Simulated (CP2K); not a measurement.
**MNDOD run of C3H5FO (SMILES C/C(F)=C\O)**

What is the energy difference between two shapes of C3H5FO at MNDOD? 

The results are computed with CP2K 2026.2.

4 further runs of the same task are left out: 1 that didn't finish, 3 set aside as unsound or not needed.

**1. The molecule**

C3H5FO has 10 atoms, charge 0, and is taken as a singlet. As SMILES, `C/C(F)=C\O`. Geometry: relaxed at GFN2-xTB. This is one conformer, not always the lowest.

Bond lengths: C1–C2 1.493 Å, C2–F3 1.363 Å, C2–C4 1.327 Å, C4–O5 1.355 Å, C1–H6 1.090 Å, C1–H7 1.087 Å, C1–H8 1.090 Å, C4–H9 1.079 Å, O5–H10 0.965 Å. Some angles: C1–C2–F3 112.9°, C1–C2–C4 130.2°, F3–C2–C4 116.9°, C2–C4–O5 126.7°, C2–C1–H6 109.8°, C2–C1–H7 111.5°, C2–C1–H8 109.7°, C2–C4–H9 121.0°, O5–C4–H9 112.3°, C4–O5–H10 110.4°.

**2. A single-point energy at MNDOD**

Input file calc.inp:

```
&GLOBAL
 PROJECT_NAME calc
 RUN_TYPE ENERGY
 PRINT_LEVEL MEDIUM
&END
&FORCE_EVAL
 METHOD QUICKSTEP
 &DFT
  # Quickstep
  &QS
   METHOD MNDOD
   EPS_DEFAULT 1.0E-10
   &SE
    &COULOMB
     CUTOFF [angstrom] 50
     RC_RANGE [angstrom] 0
    &END
    &EXCHANGE
     CUTOFF [angstrom] 50
     RC_RANGE [angstrom] 0
    &END
   &END
  &END
  &POISSON
   PERIODIC NONE
   POISSON_SOLVER ANALYTIC
  &END
  # self-consistent field
  &SCF
   SCF_GUESS ATOMIC
   EPS_SCF 1.0E-06
   MAX_SCF 80
   ADDED_MOS 2
   &DIAGONALIZATION
    ALGORITHM STANDARD
   &END
   &MIXING
    METHOD DIRECT_P_MIXING
    ALPHA 0.4
   &END
  &END
  # extra output
  &PRINT
   &MOMENTS
    PERIODIC F
    REFERENCE COM
    MAX_MOMENT 1
   &END
   &MO ON
    ENERGIES T
    OCCUPATION_NUMBERS T
    NDIGITS 6
    &EACH
     QS_SCF 0
    &END
    ADD_LAST NUMERIC
   &END
   &HIRSHFELD OFF
   &END
  &END
 &END
 &SUBSYS
  # box in angstrom
  &CELL
   ABC 19.7 19.8 19
   PERIODIC NONE
  &END
  &COORD
   UNIT bohr
   C      1.8441270    -0.5861364     1.3449370
   C     -0.4072927    -1.1240658    -0.2664325
   F     -0.8667607    -3.6443557    -0.5372491
   C     -1.9731764     0.4481863    -1.4342832
   O     -1.8655943     3.0059873    -1.4199780
   H      3.5225440    -1.4351525     0.5060498
   H      2.1545334     1.4328092     1.5573233
   H      1.5802268    -1.4203937     3.2092085
   H     -3.5347516    -0.2543949    -2.5418328
   H     -0.4538555     3.5775161    -0.4177618
  &END
  &TOPOLOGY
   &CENTER_COORDINATES
   &END
  &END
 &END
&END
```

The run is started by

```console
$ OMP_NUM_THREADS=1 cp2k.psmp -i calc.inp > calc.out 2>&1
```

The log of the run:

```text
CP2K| version string:                                       CP2K version 2026.2
[...]
 GLOBAL| Method name                                                        CP2K
[...]
 GLOBAL| Run type                                                         ENERGY
[...]
                             - Atoms:                                         10
[...]
                             - Spherical basis functions:                     25
[...]
 Number of electrons:                                                         30
[...]
     1 P_Mix/Diag. 0.40E+00    0.0     0.83125016       -38.2461235116 -3.82E+01
[...]
    15 DIIS/Diag.  0.17E-06    0.0     0.00000043       -46.1639007294 -1.64E-11
  *** SCF run converged in    15 steps ***
  Core-core repulsion energy [eV]:                           2313.60022905823462
  Core Hamiltonian energy [eV]:                             -2041.98607727041963
  Two-electron integral energy [eV]:                        -3055.59554970197860
  Electronic energy [eV]:                                   -3569.78385212140938
  Total energy [eV]:                                        -1256.18362306317408
  Atomic reference energy [eV]:                              1252.51561080332363
  Heat of formation [kcal/mol]:                               -84.58637886803611
[...]
 SE_DIPOLE| Moment [Debye]         -1.05299600      -1.59474217      -0.72039396
 SE_DIPOLE| Derivative [a.u.]       0.00000000       0.00000000       0.00000000
 ENERGY| Total FORCE_EVAL ( QS ) energy [hartree]            -46.163900729382050
[...]
```

Wall time 0.47 s (1 thread of Arm Neoverse N1, shared host); peak memory 0.14 GiB.

**3. The distorted shape, same level**

Input file qs.inp:

```
&GLOBAL
    PROJECT_NAME qs
    RUN_TYPE ENERGY
    PRINT_LEVEL MEDIUM
&END

&FORCE_EVAL
    METHOD QS
    &DFT
        &QS
            METHOD MNDOD
            EPS_DEFAULT 1.0E-10
            &SE
                &COULOMB
                    CUTOFF [angstrom] 50
                    RC_RANGE [angstrom] 0
                &END
                &EXCHANGE
                    CUTOFF [angstrom] 50
                    RC_RANGE [angstrom] 0
                &END
            &END
        &END
        &POISSON
            PERIODIC NONE
            POISSON_SOLVER ANALYTIC
        &END
        &SCF
            SCF_GUESS ATOMIC
            EPS_SCF 1.0E-06
            MAX_SCF 80
            ADDED_MOS 2
            &DIAGONALIZATION
                ALGORITHM STANDARD
            &END
            &MIXING
                METHOD DIRECT_P_MIXING
                ALPHA 0.4
            &END
        &END
        &PRINT
            &MOMENTS
                PERIODIC F
                REFERENCE COM
                MAX_MOMENT 1
            &END
            &MO ON
                ENERGIES T
                OCCUPATION_NUMBERS T
                NDIGITS 6
                &EACH
                    QS_SCF 0
                &END
                ADD_LAST NUMERIC
            &END
            &HIRSHFELD OFF
            &END
        &END
    &END
    &SUBSYS
        &CELL
            ABC 19.7 19.8 19.1
            PERIODIC NONE
        &END
        &COORD
            UNIT bohr
            C      1.7718979    -0.5558346     1.2856997
            C     -0.3388865    -1.1626351    -0.3578461
            F     -0.7733496    -3.5905930    -0.6234566
            C     -1.9194912     0.5868223    -1.2796167
            O     -1.9388250     2.9710463    -1.5470942
            H      3.4361759    -1.5056450     0.4394690
            H      2.2370540     1.3749647     1.5999612
            H      1.6853919    -1.4320156     3.2343853
            H     -3.5163532    -0.2528567    -2.5621115
            H     -0.4902781     3.6547473    -0.4255663
        &END
        &TOPOLOGY
            &CENTER_COORDINATES
            &END
        &END
    &END
&END
```

The run is started by

```console
$ OMP_NUM_THREADS=1 cp2k.psmp qs.inp > qs.out
```

The log of the run:

```text
CP2K| version string:                                       CP2K version 2026.2
[...]
 GLOBAL| Method name                                                        CP2K
[...]
 GLOBAL| Run type                                                         ENERGY
[...]
                             - Atoms:                                         10
[...]
                             - Spherical basis functions:                     25
[...]
 Number of electrons:                                                         30
[...]
     1 P_Mix/Diag. 0.40E+00    0.0     0.81441218       -38.1797319596 -3.82E+01
[...]
    16 DIIS/Diag.  0.22E-06    0.0     0.00000023       -46.1329060527 -4.12E-12
  *** SCF run converged in    16 steps ***
  Core-core repulsion energy [eV]:                           2332.31665717081069
  Core Hamiltonian energy [eV]:                             -2038.51040238942142
  Two-electron integral energy [eV]:                        -3098.29293960047380
  Electronic energy [eV]:                                   -3587.65687218965786
  Total energy [eV]:                                        -1255.34021501884786
  Atomic reference energy [eV]:                              1252.51561080332363
  Heat of formation [kcal/mol]:                               -65.13692577906419
[...]
 SE_DIPOLE| Moment [Debye]         -0.78770400      -2.04411425      -0.75100966
 SE_DIPOLE| Derivative [a.u.]       0.00000000       0.00000000       0.00000000
 ENERGY| Total FORCE_EVAL ( QS ) energy [hartree]            -46.132906052713921
[...]
```

Wall time 0.45 s (1 thread of Arm Neoverse N1, shared host); peak memory 0.14 GiB.

**4. Outcome**

Level: MNDOD.

| quantity | value |
| --- | --- |
| first shape: total energy | -46.16390 Eh |
| first shape: dipole moment | 2.04 D |
| first shape: HOMO energy | -9.67 eV |
| first shape: LUMO energy | 0.48 eV |
| first shape: HOMO–LUMO gap | 10.15 eV |
| first shape: heat of formation | -84.6 kcal/mol |
| distorted shape: total energy | -46.13291 Eh |
| distorted shape: dipole moment | 2.32 D |
| distorted shape: HOMO energy | -9.26 eV |
| distorted shape: LUMO energy | 0.56 eV |
| distorted shape: HOMO–LUMO gap | 9.81 eV |
| distorted shape: heat of formation | -65.1 kcal/mol |
| energy change with the atoms displaced | 0.843 eV |

What this shows: With the atoms displaced the energy rises by 0.84 eV (81.4 kJ/mol). The first shape isn't relaxed at this level, so the change isn't measured from a minimum.
